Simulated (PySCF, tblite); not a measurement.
# C5H12: changes of charge, part 3 of 4

tblite 0.8.0 and PySCF 2.14.0. Atoms count from 0. Earlier steps stand in the parts before.

### Step 23. Single point (C5H12+ (doublet)): PBE0-D3(BJ)/aug-pcseg-1

Geometry: PBE0-D3(BJ)/def2-SVP.

What the job is given:

```
{"job": {"kind": "sp", "xc": "PBE0", "basis": "aug-pcseg-1", "d3": "d3bj", "grid": 2}, "charge": 1, "multiplicity": 2}
C     -1.801231     0.333902     1.065764
C     -1.187142     0.072177    -0.258109
C      0.000686    -1.037876    -0.367599
C      1.138349    -0.416461     0.456880
C      1.837004     0.809172    -0.028665
H     -2.743861     0.894024     0.895990
H     -2.068523    -0.584080     1.608589
H     -1.190560     0.995175     1.700795
H     -1.846112    -0.546823    -0.916957
H     -0.841013     0.971583    -0.784512
H     -0.371214    -1.981855     0.053067
H      0.264929    -1.163619    -1.425992
H      0.898265    -0.397118     1.528859
H      1.788593    -1.330381     0.276183
H      1.277473     1.724646     0.233965
H      2.805754     0.914392     0.491932
H      2.031922     0.790267    -1.110297
```

Log:

```text
final grid: 120504 points
cycle   1  E = -197.0608938729  dE =  1.993e-02  |g| = 3.349e-01  |ddm| = 1.714e+00
cycle   2  E = -197.0147403546  dE =  4.615e-02  |g| = 4.449e-01  |ddm| = 1.872e+00
cycle   3  E = -197.1222507463  dE = -1.075e-01  |g| = 1.980e-02  |ddm| = 1.090e+00
cycle   4  E = -197.1224169178  dE = -1.662e-04  |g| = 1.273e-02  |ddm| = 7.309e-02
cycle   5  E = -197.1225048661  dE = -8.795e-05  |g| = 3.620e-03  |ddm| = 3.283e-02
cycle   6  E = -197.1225133323  dE = -8.466e-06  |g| = 1.459e-03  |ddm| = 1.176e-02
cycle   7  E = -197.1225149130  dE = -1.581e-06  |g| = 6.462e-04  |ddm| = 4.953e-03
cycle   8  E = -197.1225152061  dE = -2.931e-07  |g| = 1.290e-04  |ddm| = 2.446e-03
cycle   9  E = -197.1225152210  dE = -1.493e-08  |g| = 3.008e-05  |ddm| = 6.303e-04
cycle  10  E = -197.1225152222  dE = -1.165e-09  |g| = 1.345e-05  |ddm| = 1.640e-04
converged SCF energy = -197.1225152222
```

Run time: 23 s. Hardware: 1 thread of Arm Neoverse V1, shared host; peak memory 0.72 GiB.

### Step 24. Changes of charge: PBE0-D3(BJ)/aug-pcseg-1

This step combines the energies above: geometries from PBE0-D3(BJ)/def2-SVP, zero-point and thermal terms from GFN2-xTB.

What the job is given:

```
{"job": {"kind": "rx", "dirs": [1], "geom": {"xc": "PBE0", "basis": "def2-SVP", "d3": "d3bj", "grid": 1}, "level": {"xc": "PBE0", "basis": "aug-pcseg-1", "d3": "d3bj"}}, "charge": 0, "multiplicity": 1}
C     -2.545717    -0.271798     0.301006
C     -1.241238     0.429023     0.645226
C     -0.015803    -0.234529     0.032399
C      1.295950     0.459480     0.372411
C      2.513352    -0.209373    -0.245171
H     -3.412029     0.230893     0.757417
H     -2.710877    -0.295516    -0.788394
H     -2.543246    -1.315887     0.653922
H     -1.286356     1.481489     0.312770
H     -1.119731     0.469103     1.742440
H      0.032419    -1.288504     0.363603
H     -0.133372    -0.274741    -1.066434
H      1.243832     1.512431     0.042491
H      1.410377     0.497740     1.470444
H      2.443715    -0.228561    -1.344900
H      3.444577     0.314457     0.019365
H      2.611054    -1.253222     0.094596
```

Output (the driver's rows laid out field by field):

```text
ionisation and electron attachment, PBE0-D3(BJ)/aug-pcseg-1 // PBE0-D3(BJ)/def2-SVP

row 1
  change                  oxidation
  charge                  1
  multiplicity            2
  vertical_ev             10.8721
  vertical_s2             0.754
  formula                 C5H12
  kept                    yes
  pieces                  1
  point_group             C1
  faults                  imaginary_mode
  adiabatic_electronic_ev 10.083
  adiabatic_ev            9.8441
  free_energy_ev          9.7835
  s2                      0.753
  bonds_moved             1 2 1.522 1.629; 0 1 1.52 1.483; 3 13 1.105 1.136; 3 4 1.52 1.492
  spin_on                 1 C 0.269; 2 C 0.239; 3 C 0.197; 13 H 0.118
  charge_moved            13 H 0.125; 8 H 0.107; 1 C 0.088
  vertical_back_ev        9.0858
  relaxation_parent_ev    0.9972
  relaxation_ion_ev       0.7891
  reorganisation_ev       1.7863
```

Run time: 2.4 min. Hardware: 1 thread of Arm Neoverse V1, shared host; peak memory 0.72 GiB.

Energy taken up on oxidation, or given off on reduction (eV; adiabatic with zero-point energy):

| change | product | vertical | adiabatic | free energy | reorganisation | ⟨S²⟩ |
| --- | --- | --- | --- | --- | --- | --- |
| oxidation (multiplicity 2) | C5H12 | 10.87 | 9.84 | 9.78 | 1.79 | 0.75 |

On oxidation to multiplicity 2 charge changes most on H13 (+0.12 e), H8 (+0.11 e), C1 (+0.09 e); the spin sits on C1 (0.27), C2 (0.24), C3 (0.20); the bond C1–C2 goes from 1.522 to 1.629 Å.

The driver flags rows whose values are rough: an imaginary mode (oxidation).

### Step 25. Single point (C₅H₁₂): BLYP-D3(BJ)/ma-def2-TZVP

Geometry: PBE0-D3(BJ)/def2-SVP.

The job, as its differences from that of step 24:

```diff
@@ -1,2 +1,2 @@
-{"job": {"kind": "rx", "dirs": [1], "geom": {"xc": "PBE0", "basis": "def2-SVP", "d3": "d3bj", "grid": 1}, "level": {"xc": "PBE0", "basis": "aug-pcseg-1", "d3": "d3bj"}}, "charge": 0, "multiplicity": 1}
+{"job": {"kind": "sp", "xc": "BLYP", "basis": "ma-def2-TZVP", "d3": "d3bj", "grid": 2}, "charge": 0, "multiplicity": 1}
 C     -2.545717    -0.271798     0.301006
```

Log:

```text
coarse grid: 12872 points
cycle   1  E = -197.6038415302  dE =  1.251e-02  |g| = 6.881e-01  |ddm| = 2.837e+00
cycle   2  E = -197.3717096540  dE =  2.321e-01  |g| = 1.140e+00  |ddm| = 2.176e+00
cycle   3  E = -197.7346377933  dE = -3.629e-01  |g| = 6.278e-02  |ddm| = 1.797e+00
cycle   4  E = -197.7352131658  dE = -5.754e-04  |g| = 4.405e-02  |ddm| = 1.333e-01
cycle   5  E = -197.7356670399  dE = -4.539e-04  |g| = 1.073e-02  |ddm| = 3.556e-02
cycle   6  E = -197.7356937578  dE = -2.672e-05  |g| = 1.439e-03  |ddm| = 1.258e-02
cycle   7  E = -197.7356943081  dE = -5.503e-07  |g| = 4.201e-04  |ddm| = 4.087e-03
final grid: 120504 points
cycle   8  E = -197.7267599532  dE = -1.002e-04  |g| = 1.068e-02  |ddm| = 1.913e-01
cycle   9  E = -197.7267140508  dE =  4.590e-05  |g| = 1.680e-02  |ddm| = 2.247e-02
cycle  10  E = -197.7267881535  dE = -7.410e-05  |g| = 7.780e-04  |ddm| = 1.493e-02
cycle  11  E = -197.7267882892  dE = -1.357e-07  |g| = 3.565e-04  |ddm| = 1.461e-03
cycle  12  E = -197.7267883190  dE = -2.978e-08  |g| = 8.776e-05  |ddm| = 3.086e-04
cycle  13  E = -197.7267883208  dE = -1.797e-09  |g| = 1.540e-05  |ddm| = 1.277e-04
converged SCF energy = -197.7267883208
```

Run time: 29 s. Hardware: 1 thread of Arm Neoverse V1, shared host; peak memory 0.51 GiB.

### Step 26. Single point (C5H12+ (doublet)): BLYP-D3(BJ)/ma-def2-TZVP

Geometry: PBE0-D3(BJ)/def2-SVP, that of another charge or spin state.

The job, as its differences from that of step 25:

```diff
@@ -1,2 +1,2 @@
-{"job": {"kind": "sp", "xc": "BLYP", "basis": "ma-def2-TZVP", "d3": "d3bj", "grid": 2}, "charge": 0, "multiplicity": 1}
+{"job": {"kind": "sp", "xc": "BLYP", "basis": "ma-def2-TZVP", "d3": "d3bj", "grid": 2}, "charge": 1, "multiplicity": 2}
 C     -2.545717    -0.271798     0.301006
```

Log:

```text
final grid: 120504 points
cycle   1  E = -197.3335594034  dE =  1.537e-02  |g| = 1.450e-01  |ddm| = 6.464e-01
cycle   2  E = -197.2972011207  dE =  3.636e-02  |g| = 2.902e-01  |ddm| = 7.475e-01
cycle   3  E = -197.3424576523  dE = -4.526e-02  |g| = 1.011e-01  |ddm| = 2.579e-01
cycle   4  E = -197.3247819484  dE =  1.768e-02  |g| = 1.445e-01  |ddm| = 2.678e-01
cycle   5  E = -197.3416742192  dE = -1.689e-02  |g| = 8.878e-02  |ddm| = 3.114e-01
cycle   6  E = -197.3404050407  dE =  1.269e-03  |g| = 1.015e-01  |ddm| = 6.484e-01
cycle   7  E = -197.3457048231  dE = -5.300e-03  |g| = 6.879e-02  |ddm| = 6.466e-01
cycle   8  E = -197.3479503116  dE = -2.245e-03  |g| = 5.037e-02  |ddm| = 1.649e-01
cycle   9  E = -197.3492257186  dE = -1.275e-03  |g| = 3.705e-02  |ddm| = 8.816e-02
cycle  10  E = -197.3502964002  dE = -1.071e-03  |g| = 1.956e-02  |ddm| = 1.493e-01
cycle  11  E = -197.3495068439  dE =  7.896e-04  |g| = 3.374e-02  |ddm| = 1.329e-01
cycle  12  E = -197.3503499628  dE = -8.431e-04  |g| = 1.730e-02  |ddm| = 9.228e-02
cycle  13  E = -197.3503843881  dE = -3.443e-05  |g| = 1.680e-02  |ddm| = 3.274e-02
cycle  14  E = -197.3504932833  dE = -1.089e-04  |g| = 1.326e-02  |ddm| = 1.290e-02
cycle  15  E = -197.3505682872  dE = -7.500e-05  |g| = 9.654e-03  |ddm| = 1.562e-02
cycle  16  E = -197.3506027585  dE = -3.447e-05  |g| = 7.303e-03  |ddm| = 9.445e-03
cycle  17  E = -197.3506326585  dE = -2.990e-05  |g| = 4.160e-03  |ddm| = 9.103e-03
cycle  18  E = -197.3506472768  dE = -1.462e-05  |g| = 1.014e-03  |ddm| = 9.863e-03
cycle  19  E = -197.3506479844  dE = -7.077e-07  |g| = 4.327e-04  |ddm| = 3.497e-03
cycle  20  E = -197.3506481215  dE = -1.370e-07  |g| = 9.849e-05  |ddm| = 9.064e-04
cycle  21  E = -197.3506481104  dE =  1.110e-08  |g| = 1.230e-04  |ddm| = 3.469e-04
cycle  22  E = -197.3506481260  dE = -1.563e-08  |g| = 5.368e-05  |ddm| = 2.822e-04
cycle  23  E = -197.3506481263  dE = -3.275e-10  |g| = 3.730e-05  |ddm| = 8.380e-05
converged SCF energy = -197.3506481263
```

It took 4.8 min on 1 thread of Arm Neoverse V1, shared host; peak memory 0.54 GiB.

### Step 27. Single point (C₅H₁₂): BLYP-D3(BJ)/ma-def2-TZVP

Geometry: PBE0-D3(BJ)/def2-SVP, that of another charge or spin state.

What the job is given:

```
{"job": {"kind": "sp", "xc": "BLYP", "basis": "ma-def2-TZVP", "d3": "d3bj", "grid": 2}, "charge": 0, "multiplicity": 1}
C     -1.801231     0.333902     1.065764
C     -1.187142     0.072177    -0.258109
C      0.000686    -1.037876    -0.367599
C      1.138349    -0.416461     0.456880
C      1.837004     0.809172    -0.028665
H     -2.743861     0.894024     0.895990
H     -2.068523    -0.584080     1.608589
H     -1.190560     0.995175     1.700795
H     -1.846112    -0.546823    -0.916957
H     -0.841013     0.971583    -0.784512
H     -0.371214    -1.981855     0.053067
H      0.264929    -1.163619    -1.425992
H      0.898265    -0.397118     1.528859
H      1.788593    -1.330381     0.276183
H      1.277473     1.724646     0.233965
H      2.805754     0.914392     0.491932
H      2.031922     0.790267    -1.110297
```

Log:

```text
coarse grid: 12872 points
cycle   1  E = -197.5677736843  dE =  2.385e-02  |g| = 6.953e-01  |ddm| = 2.746e+00
cycle   2  E = -197.2942528449  dE =  2.735e-01  |g| = 1.213e+00  |ddm| = 2.588e+00
cycle   3  E = -197.6988498487  dE = -4.046e-01  |g| = 1.003e-01  |ddm| = 2.125e+00
cycle   4  E = -197.7008419359  dE = -1.992e-03  |g| = 4.974e-02  |ddm| = 1.999e-01
cycle   5  E = -197.7013886257  dE = -5.467e-04  |g| = 1.433e-02  |ddm| = 4.529e-02
cycle   6  E = -197.7014341538  dE = -4.553e-05  |g| = 3.240e-03  |ddm| = 1.433e-02
cycle   7  E = -197.7014365140  dE = -2.360e-06  |g| = 1.054e-03  |ddm| = 3.354e-03
final grid: 120504 points
cycle   8  E = -197.6916852943  dE = -1.119e-04  |g| = 1.022e-02  |ddm| = 1.632e-01
cycle   9  E = -197.6916402851  dE =  4.501e-05  |g| = 1.652e-02  |ddm| = 2.326e-02
cycle  10  E = -197.6917102285  dE = -6.994e-05  |g| = 1.449e-03  |ddm| = 1.590e-02
cycle  11  E = -197.6917107185  dE = -4.901e-07  |g| = 4.909e-04  |ddm| = 2.269e-03
cycle  12  E = -197.6917107721  dE = -5.360e-08  |g| = 1.208e-04  |ddm| = 4.035e-04
cycle  13  E = -197.6917107754  dE = -3.284e-09  |g| = 3.508e-05  |ddm| = 1.507e-04
converged SCF energy = -197.6917107754
```

Run time: 30 s. Hardware: 1 thread of Arm Neoverse V1, shared host; peak memory 0.51 GiB.

### Step 28. Single point (C5H12+ (doublet)): BLYP-D3(BJ)/ma-def2-TZVP

Geometry: PBE0-D3(BJ)/def2-SVP.

The job, as its differences from that of step 27:

```diff
@@ -1,2 +1,2 @@
-{"job": {"kind": "sp", "xc": "BLYP", "basis": "ma-def2-TZVP", "d3": "d3bj", "grid": 2}, "charge": 0, "multiplicity": 1}
+{"job": {"kind": "sp", "xc": "BLYP", "basis": "ma-def2-TZVP", "d3": "d3bj", "grid": 2}, "charge": 1, "multiplicity": 2}
 C     -1.801231     0.333902     1.065764
```

Log:

```text
final grid: 120504 points
cycle   1  E = -197.1924073176  dE =  1.337e-01  |g| = 5.581e-01  |ddm| = 7.785e-01
cycle   2  E = -196.7489092805  dE =  4.435e-01  |g| = 1.046e+00  |ddm| = 1.337e+00
cycle   3  E = -197.3671321893  dE = -6.182e-01  |g| = 7.417e-02  |ddm| = 9.862e-01
cycle   4  E = -197.3679570572  dE = -8.249e-04  |g| = 6.947e-02  |ddm| = 1.519e-01
cycle   5  E = -197.3703219895  dE = -2.365e-03  |g| = 2.585e-02  |ddm| = 7.678e-02
cycle   6  E = -197.3707665463  dE = -4.446e-04  |g| = 8.151e-03  |ddm| = 3.653e-02
cycle   7  E = -197.3708025289  dE = -3.598e-05  |g| = 2.212e-03  |ddm| = 7.483e-03
cycle   8  E = -197.3708051696  dE = -2.641e-06  |g| = 6.851e-04  |ddm| = 2.948e-03
cycle   9  E = -197.3708054332  dE = -2.637e-07  |g| = 2.212e-04  |ddm| = 1.143e-03
cycle  10  E = -197.3708054551  dE = -2.191e-08  |g| = 9.309e-05  |ddm| = 2.517e-04
cycle  11  E = -197.3708054596  dE = -4.419e-09  |g| = 2.628e-05  |ddm| = 1.229e-04
converged SCF energy = -197.3708054596
```

Wall time 39 s (1 thread of Arm Neoverse V1, shared host); peak memory 0.52 GiB.

### Step 29. Changes of charge: BLYP-D3(BJ)/ma-def2-TZVP

This step combines the energies above: geometries from PBE0-D3(BJ)/def2-SVP, zero-point and thermal terms from GFN2-xTB.

What the job is given:

```
{"job": {"kind": "rx", "dirs": [1], "geom": {"xc": "PBE0", "basis": "def2-SVP", "d3": "d3bj", "grid": 1}, "level": {"xc": "BLYP", "basis": "ma-def2-TZVP", "d3": "d3bj"}}, "charge": 0, "multiplicity": 1}
C     -2.545717    -0.271798     0.301006
C     -1.241238     0.429023     0.645226
C     -0.015803    -0.234529     0.032399
C      1.295950     0.459480     0.372411
C      2.513352    -0.209373    -0.245171
H     -3.412029     0.230893     0.757417
H     -2.710877    -0.295516    -0.788394
H     -2.543246    -1.315887     0.653922
H     -1.286356     1.481489     0.312770
H     -1.119731     0.469103     1.742440
H      0.032419    -1.288504     0.363603
H     -0.133372    -0.274741    -1.066434
H      1.243832     1.512431     0.042491
H      1.410377     0.497740     1.470444
H      2.443715    -0.228561    -1.344900
H      3.444577     0.314457     0.019365
H      2.611054    -1.253222     0.094596
```

Output (the driver's rows laid out field by field):

```text
ionisation and electron attachment, BLYP-D3(BJ)/ma-def2-TZVP // PBE0-D3(BJ)/def2-SVP

row 1
  change                  oxidation
  charge                  1
  multiplicity            2
  vertical_ev             10.2353
  vertical_s2             0.751
  formula                 C5H12
  kept                    yes
  pieces                  1
  point_group             C1
  faults                  imaginary_mode
  adiabatic_electronic_ev 9.6868
  adiabatic_ev            9.4479
  free_energy_ev          9.3873
  s2                      0.752
  bonds_moved             1 2 1.522 1.629; 0 1 1.52 1.483; 3 13 1.105 1.136; 3 4 1.52 1.492
  spin_on                 1 C 0.243; 2 C 0.222; 3 C 0.184; 13 H 0.117
  charge_moved            13 H 0.123; 8 H 0.105
  vertical_back_ev        8.7323
  relaxation_parent_ev    0.9545
  relaxation_ion_ev       0.5485
  reorganisation_ev       1.503
```

It took 6.4 min on 1 thread of Arm Neoverse V1, shared host; peak memory 0.52 GiB.

Energy taken up on oxidation, or given off on reduction (eV; adiabatic with zero-point energy):

| change | product | vertical | adiabatic | free energy | reorganisation | ⟨S²⟩ |
| --- | --- | --- | --- | --- | --- | --- |
| oxidation (multiplicity 2) | C5H12 | 10.24 | 9.45 | 9.39 | 1.50 | 0.75 |

On oxidation to multiplicity 2 charge changes most on H13 (+0.12 e), H8 (+0.10 e); the spin sits on C1 (0.24), C2 (0.22), C3 (0.18); the bond C1–C2 goes from 1.522 to 1.629 Å.

The driver flags rows whose values are rough: an imaginary mode (oxidation).

### Step 30. Single point (C5H12): PBE0-D3(BJ)/pcseg-1

Geometry: PBE0-D3(BJ)/def2-SVP.

The job, as its differences from that of step 29:

```diff
@@ -1,2 +1,2 @@
-{"job": {"kind": "rx", "dirs": [1], "geom": {"xc": "PBE0", "basis": "def2-SVP", "d3": "d3bj", "grid": 1}, "level": {"xc": "BLYP", "basis": "ma-def2-TZVP", "d3": "d3bj"}}, "charge": 0, "multiplicity": 1}
+{"job": {"kind": "sp", "xc": "PBE0", "basis": "pcseg-1", "d3": "d3bj", "grid": 2}, "charge": 0, "multiplicity": 1}
 C     -2.545717    -0.271798     0.301006
```

Log:

```text
coarse grid: 12872 points
cycle   1  E = -197.4140917496  dE =  1.397e-01  |g| = 3.668e-01  |ddm| = 3.579e+00
cycle   2  E = -197.4066751728  dE =  7.417e-03  |g| = 4.139e-01  |ddm| = 7.748e-01
cycle   3  E = -197.4532533878  dE = -4.658e-02  |g| = 1.688e-02  |ddm| = 4.043e-01
cycle   4  E = -197.4532960499  dE = -4.266e-05  |g| = 1.079e-02  |ddm| = 2.760e-02
cycle   5  E = -197.4533236193  dE = -2.757e-05  |g| = 2.748e-03  |ddm| = 1.217e-02
cycle   6  E = -197.4533254684  dE = -1.849e-06  |g| = 2.564e-04  |ddm| = 2.547e-03
final grid: 120504 points
cycle   7  E = -197.4852558326  dE = -2.858e-05  |g| = 8.078e-03  |ddm| = 2.431e-02
cycle   8  E = -197.4852503923  dE =  5.440e-06  |g| = 9.321e-03  |ddm| = 1.622e-02
cycle   9  E = -197.4852737116  dE = -2.332e-05  |g| = 2.401e-04  |ddm| = 8.686e-03
cycle  10  E = -197.4852737223  dE = -1.070e-08  |g| = 1.301e-04  |ddm| = 3.847e-04
cycle  11  E = -197.4852737265  dE = -4.173e-09  |g| = 1.914e-05  |ddm| = 1.250e-04
converged SCF energy = -197.4852737265
```

Run time: 4.2 s. Hardware: 1 thread of Arm Neoverse V1, shared host; peak memory 0.56 GiB.

### Step 31. Single point (C5H12+ (doublet)): PBE0-D3(BJ)/pcseg-1

Geometry: PBE0-D3(BJ)/def2-SVP, that of another charge or spin state.

The job, as its differences from that of step 30:

```diff
@@ -1,2 +1,2 @@
-{"job": {"kind": "sp", "xc": "PBE0", "basis": "pcseg-1", "d3": "d3bj", "grid": 2}, "charge": 0, "multiplicity": 1}
+{"job": {"kind": "sp", "xc": "PBE0", "basis": "pcseg-1", "d3": "d3bj", "grid": 2}, "charge": 1, "multiplicity": 2}
 C     -2.545717    -0.271798     0.301006
```

Log:

```text
final grid: 120504 points
cycle   1  E = -197.0832505286  dE = -2.338e-10  |g| = 1.113e-05  |ddm| = 3.965e-05
converged SCF energy = -197.0832505286
```

It took 42 s on 1 thread of Arm Neoverse V1, shared host; peak memory 0.58 GiB.

### Step 32. Single point (C₅H₁₂): PBE0-D3(BJ)/pcseg-1

Geometry: PBE0-D3(BJ)/def2-SVP, that of another charge or spin state.

What the job is given:

```
{"job": {"kind": "sp", "xc": "PBE0", "basis": "pcseg-1", "d3": "d3bj", "grid": 2}, "charge": 0, "multiplicity": 1}
C     -1.801231     0.333902     1.065764
C     -1.187142     0.072177    -0.258109
C      0.000686    -1.037876    -0.367599
C      1.138349    -0.416461     0.456880
C      1.837004     0.809172    -0.028665
H     -2.743861     0.894024     0.895990
H     -2.068523    -0.584080     1.608589
H     -1.190560     0.995175     1.700795
H     -1.846112    -0.546823    -0.916957
H     -0.841013     0.971583    -0.784512
H     -0.371214    -1.981855     0.053067
H      0.264929    -1.163619    -1.425992
H      0.898265    -0.397118     1.528859
H      1.788593    -1.330381     0.276183
H      1.277473     1.724646     0.233965
H      2.805754     0.914392     0.491932
H      2.031922     0.790267    -1.110297
```

Log:

```text
coarse grid: 12872 points
cycle   1  E = -197.3758634492  dE =  1.460e-01  |g| = 3.756e-01  |ddm| = 3.595e+00
cycle   2  E = -197.3627295851  dE =  1.313e-02  |g| = 4.479e-01  |ddm| = 8.266e-01
cycle   3  E = -197.4164958117  dE = -5.377e-02  |g| = 2.902e-02  |ddm| = 4.479e-01
cycle   4  E = -197.4166451565  dE = -1.493e-04  |g| = 1.521e-02  |ddm| = 4.403e-02
cycle   5  E = -197.4166990722  dE = -5.392e-05  |g| = 3.566e-03  |ddm| = 1.612e-02
cycle   6  E = -197.4167020480  dE = -2.976e-06  |g| = 6.613e-04  |ddm| = 3.504e-03
final grid: 120504 points
cycle   7  E = -197.4484390840  dE = -3.138e-05  |g| = 8.127e-03  |ddm| = 2.603e-02
cycle   8  E = -197.4484315875  dE =  7.497e-06  |g| = 9.775e-03  |ddm| = 1.668e-02
cycle   9  E = -197.4484569382  dE = -2.535e-05  |g| = 4.742e-04  |ddm| = 9.377e-03
cycle  10  E = -197.4484569885  dE = -5.029e-08  |g| = 1.476e-04  |ddm| = 6.229e-04
cycle  11  E = -197.4484569935  dE = -5.037e-09  |g| = 3.540e-05  |ddm| = 1.498e-04
converged SCF energy = -197.4484569935
```

Wall time 4.6 s (1 thread of Arm Neoverse V1, shared host); peak memory 0.56 GiB.

### Step 33. Single point (C₅H₁₂+ (doublet)): PBE0-D3(BJ)/pcseg-1

Geometry: PBE0-D3(BJ)/def2-SVP.

The job, as its differences from that of step 32:

```diff
@@ -1,2 +1,2 @@
-{"job": {"kind": "sp", "xc": "PBE0", "basis": "pcseg-1", "d3": "d3bj", "grid": 2}, "charge": 0, "multiplicity": 1}
+{"job": {"kind": "sp", "xc": "PBE0", "basis": "pcseg-1", "d3": "d3bj", "grid": 2}, "charge": 1, "multiplicity": 2}
 C     -1.801231     0.333902     1.065764
```

Log:

```text
final grid: 120504 points
cycle   1  E = -197.0523215783  dE =  1.924e-02  |g| = 3.302e-01  |ddm| = 6.592e-01
cycle   2  E = -197.0099539348  dE =  4.237e-02  |g| = 4.344e-01  |ddm| = 6.995e-01
cycle   3  E = -197.1117193744  dE = -1.018e-01  |g| = 1.888e-02  |ddm| = 4.113e-01
cycle   4  E = -197.1118693673  dE = -1.500e-04  |g| = 1.221e-02  |ddm| = 2.857e-02
cycle   5  E = -197.1119505363  dE = -8.117e-05  |g| = 3.244e-03  |ddm| = 1.425e-02
cycle   6  E = -197.1119574736  dE = -6.937e-06  |g| = 1.393e-03  |ddm| = 4.515e-03
cycle   7  E = -197.1119588718  dE = -1.398e-06  |g| = 6.162e-04  |ddm| = 2.101e-03
cycle   8  E = -197.1119591433  dE = -2.715e-07  |g| = 1.077e-04  |ddm| = 1.040e-03
cycle   9  E = -197.1119591543  dE = -1.101e-08  |g| = 2.884e-05  |ddm| = 2.157e-04
cycle  10  E = -197.1119591552  dE = -9.271e-10  |g| = 1.610e-05  |ddm| = 6.248e-05
converged SCF energy = -197.1119591552
```

Wall time 9.6 s (1 thread of Arm Neoverse V1, shared host); peak memory 0.56 GiB.

[end of part 3 of 4]
